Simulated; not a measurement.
hcp Zn, treated with PBE (plane waves, PAW).

Settings: plane-wave cutoff 500 eV, 22×22×1 k mesh (along the axes of the cell as run), Fermi–Dirac smearing 0.1 eV, scalar-relativistic PAW data made under PBE.

Q: Estimate the surface energy of the (10-11) face and work function of the (10-11) face that the calculation returns.

A: 
* **surface energy of the (10-11) face**: 0.71 J/m²
* **work function of the (10-11) face**: 4.13 eV

The slab of 12 atoms is relaxed and unreconstructed.

Static lattice: no zero-point or thermal effects.

The program is a quantum-chemistry and plane-wave code.
